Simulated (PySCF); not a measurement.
# Structure from NMR data

An unknown has the formula C6H5NO2. Its calculated NMR data are:

¹H NMR (300 MHz, computed): δ 8.81 (d, 2H), 7.93 (m, 1H), 7.77 (m, 2H).

¹³C{¹H} NMR (computed): δ 155.1 (C), 141.4 (CH), 135.2 (CH, 2C), 131.7 (CH, 2C).

All values are calculated (PySCF): structure optimised with PBE0-D3(BJ)/def2-TZVP, shieldings: GIAO B97-2/pcSseg-2. One computed conformer, non-relativistic, averaged over atoms made equivalent by symmetry, fast rotation or ring inversion, gas phase.

References, each an isolated molecule treated in the same way: ¹H, ¹³C vs TMS.

**Question.** Deduce the structure.

**Answer.** 
1. Rings plus π bonds: 5 (1 ring in the answer).
2. 4 carbon signals for 6 carbons: some carbons are equivalent by symmetry or fast rotation.
3. Carbon types of the structure: 1 × C, 5 × CH, which accounts for all hydrogens.
4. δC 155.1: aromatic carbon bearing nitrogen; the electronegative substituent deshields the carbon that carries it.
5. δC 141.4, 135.2, 131.7: aromatic CH.
6. δH 8.81, 7.93, 7.77: hydrogen on an aromatic CH; ring-current deshielding.

The compound is `O=[N+]([O-])c1ccccc1`.

The data come from this structure; uniqueness wasn't tested.

Shifts are as computed. Against solution values, carbons near 30 ppm lie about +3 ppm off and those near 130 ppm about +7 ppm. Of 1211 compounds with measured shifts, 218 miss one by over three times the rms of a fit or turn the order of signals round; such compounds aren't used in these exercises. Multiplicities follow the n + 1 count of equivalent neighbours, as no J values were calculated; m marks all less simple cases, F and P coupling included.

Timing: the B97-2/pcSseg-2 NMR shielding run behind this (14 atoms in its input) took 67 s (wall time) on 2 threads of Intel Xeon Platinum 8259CL, with a peak memory of 2.3 GiB. The host was shared with other jobs.
